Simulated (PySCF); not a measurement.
# Shieldings and the share of exact exchange

Molecule: 1-pentyne (SMILES C#CCCC).

Structure with atom numbers: `[CH:1]#[C:2][CH2:3][CH2:4][CH3:5]`. Each H is labelled by its parent atom.

GIAO shieldings (ppm, equivalent atoms averaged) in PySCF 2.14 on the PBE0-D3(BJ)/def2-SVP geometry, basis pcSseg-2, gas phase, non-relativistic:

```csv
functional,exact exchange (%),σ(C2),σ(C3)
BLYP,0,86.7,148.0
BP86,0,90.2,153.1
PBE,0,89.8,153.1
B3LYP,20,89.7,153.8
PBE0,25,93.5,159.7
mPW1PW91,25,93.3,159.1
HF,100,103.4,171.2
```

(1) Fit each shielding as a line in the percentage of exact exchange.

(2) What does the line predict for BHandHLYP (50 %), and what does the run give?

Answers

(1) σ(C2) = 88.8 + 0.15 x (rms 1.4 ppm); σ(C3) = 152.0 + 0.20 x (rms 2.3 ppm). The functionals also differ in their semilocal parts, which the line can't hold; Hartree–Fock has no correlation at all.

(2) σ(C2): 96.3 predicted, 94.4 computed; σ(C3): 162.0 predicted, 160.9 computed ppm.

Timing: 8 timed runs behind this (inputs of 13 atoms) took 18 to 47 s of wall time each (median 35 s), on one thread of Intel Xeon 6975P-C (where recorded). Some hosts were shared, so the times are rough.
